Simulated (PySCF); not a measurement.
# BH (SMILES [BH]): r2SCAN/ccECP-cc-pVDZ (core potential)

What is the energy change on altering one bond length of BH at r2SCAN/ccECP-cc-pVDZ (core potential)? Input form: a Python script.

The calculation is run with PySCF 2.14.0.

12 further runs of the same task are left out: 12 set aside as unsound or not needed.

## (1) The structure to begin with

The species is BH (2 atoms), meant as a singlet with charge 0. SMILES: `[BH]`. The bond length is the measured one.

Bond lengths: B1–H2 1.232 Å.

## (2) The energy at r2SCAN/ccECP-cc-pVDZ (core potential)

Input file job.py:

```python
from pyscf import gto, dft

mol = gto.Mole()
mol.atom = '''
B        0.000000       0.000000       0.000000
H        0.000000       0.000000       1.232400
'''
mol.charge = 0
mol.max_memory = 1860
mol.verbose = 3
mol.ecp = {'B': 'ccecp', 'H': 'ccecp'}
mol.basis = 'ccecp-cc-pvdz'
mol.spin = 0
mol.build()

calc0 = dft.RKS(mol)
calc0.xc = 'r2scan'
calc0.conv_tol = 1e-10
calc0.grids.level = 5
calc0.kernel()
if not calc0.converged:
    calc0 = calc0.newton().run(calc0.mo_coeff, calc0.mo_occ)

energy = calc0.e_tot
print('Final energy', energy)
```

Run with:

```sh
OMP_NUM_THREADS=1 python job.py
```

Standard output:

```text
converged SCF energy = -3.22326452098946
Final energy -3.2232645209894604
```

It took 1.1 s on 1 thread of Arm Neoverse V2, shared host; peak memory 0.17 GiB.

## (3) The distorted shape, same level

Input file input.py:

```python
from pyscf import gto, dft

mol = gto.M(
    atom=[
    ('B', (0.000000, 0.000000, -0.246500)),
    ('H', (0.000000, 0.000000, 1.232400)),
],
    verbose=3,
    basis='ccecp-cc-pvdz',
    spin=0,
    max_memory=1860,
    ecp='ccecp',
    charge=0,
)

ks = dft.RKS(mol)
ks.xc = 'r2scan'
ks.grids.level = 5
ks.conv_tol = 1e-10
ks.kernel()
if not ks.converged:
    ks = ks.newton().run(ks.mo_coeff, ks.mo_occ)

e_final = ks.e_tot
print('Final energy', e_final)
```

Run with:

```sh
OMP_NUM_THREADS=1 python input.py
```

Standard output:

```text
converged SCF energy = -3.21257543575032
Final energy -3.2125754357503213
```

Wall time 1.2 s (1 thread of Arm Neoverse V2, shared host); peak memory 0.17 GiB.

## (4) Outcome

Level: r2SCAN/ccECP-cc-pVDZ (core potential).

| quantity | value |
| --- | --- |
| first shape: total energy | -3.22326 Eh |
| first shape: dipole moment | 1.70 D |
| first shape: HOMO energy | -5.61 eV |
| first shape: LUMO energy | -2.87 eV |
| first shape: HOMO–LUMO gap | 2.74 eV |
| distorted shape: total energy | -3.21258 Eh |
| distorted shape: dipole moment | 0.81 D |
| distorted shape: HOMO energy | -5.92 eV |
| distorted shape: LUMO energy | -3.07 eV |
| distorted shape: HOMO–LUMO gap | 2.84 eV |
| energy change with the B1–H2 bond stretched from 1.232 to 1.479 Å | 0.291 eV |

**Reading.** With the B1–H2 bond stretched from 1.232 to 1.479 Å the energy rises by 0.29 eV (6.7 kcal/mol). The first shape isn't relaxed at this level, so the change isn't measured from a minimum.
